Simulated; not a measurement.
# Scan of [H···H···SiH], doublet

Starting geometry:

```xyz
4

H    -2.6481    0.0479    0.0000
H    -1.9031    0.0479    0.0000
Si    0.1439    0.0479    0.0000
H     0.5404   -1.4316    0.0000
```

From there atom H2 is moved from one fragment to the other while all else, the fragments' distance too, stays fixed; atoms are numbered as listed. Energies are in eV, counted from the starting geometry at the same level.

Basis cc-pVDZ. Only valence electrons are correlated (noble-gas cores frozen). Prefix R: restricted or restricted open-shell reference. Active spaces: valence = (7e, 7o) chosen from the atoms' valence shells.

Coupled cluster chose its determinant by a search with trial CCSD, here up to 0.10 eV above the lowest Hartree–Fock solution of its kind. For open shells CISD is restricted-active-space CI with the open shells as a complete middle space. Runs in a small pair space aren't shown, since their orbitals change along the scan. A value is left out where its run failed or describes another state than the reference as far as symmetry and spin tell, or, spin-broken singlets apart, can't be checked. The reference follows the lowest state, whose symmetry changes from A'' to A' between 1.092 and 1.179.

Full CI is exact within this basis and frozen core; it isn't the basis-set limit.

```
distance H1-H2 (Å)  full CI  unpaired electrons (full CI)  error RHF  error CISD  error RCCSDT(Q)  error RCCSDTQ  error MRCISD (valence space)  error MRCISD+Q (valence space)
             0.693    0.075                          1.07     -0.040      -0.008            0.000          0.000                        -0.001                          -0.001
             0.745    0.000                          1.07      0.000       0.000            0.000          0.000                         0.000                           0.000
             0.832    0.093                          1.08      0.076       0.016            0.000          0.000                         0.001                           0.001
             0.918    0.343                          1.09      0.170       0.037            0.000          0.000                         0.001                           0.000
             1.005    0.671                          1.12      0.292       0.069            0.000          0.000                         0.000                          -0.002
             1.092    1.014                          1.18          –           –            0.000          0.000                         0.000                          -0.002
             1.179    1.222                          1.10      0.117       0.059            0.001          0.000                         0.007                           0.017
             1.265    1.322                          1.09     -0.036       0.032            0.001          0.000                         0.007                           0.021
             1.352    1.462                          1.09     -0.153       0.008            0.000          0.000                         0.005                           0.023
```

Unpaired electrons are Σ n²(2−n)² over natural occupations. Errors are those of relative energies. In total energy the starting point itself misses full CI by: RHF 3.663, CISD 0.256, RCCSDT(Q) 0.000, RCCSDTQ 0.000, MRCISD (valence space) 0.119, MRCISD+Q (valence space) 0.010 eV.

Spread of the error over the points with a reference, to 1.352 Å (largest less smallest): RCCSDTQ 0.000, RCCSDT(Q) 0.001, MRCISD (valence space) 0.008, MRCISD+Q (valence space) 0.026, CISD 0.076 (8 of 9 points), RHF 0.445 (8 of 9 points) eV.

Cost: 198 timed runs behind this (inputs of 4 atoms) took 0.34 to 27 s of wall time each (median 2.6 s), on 1 to 2 threads of AMD EPYC 7R13, plus one NVIDIA H100 GPU for 27 of the runs. For example: CCSD(T)/cc-pVDZ (18 runs), 1.4 to 7 s each on one thread; CCSDT(Q)/cc-pVDZ (18 runs), 6.5 to 16 s each on one thread; CCSDTQ/cc-pVDZ (18 runs), 8 to 27 s each on one NVIDIA H100 GPU, with 2 threads. Launch command of the longest: `dft run in.yaml --threads 2 --pin off --events-out ev --progress --plain --max-ram 16896MiB --backend cuda --devices 0, --max-vram 18GiB`. The times give a sense of scale, and aren't a controlled comparison. The hosts and some GPUs were shared with other jobs. The program was a development build.
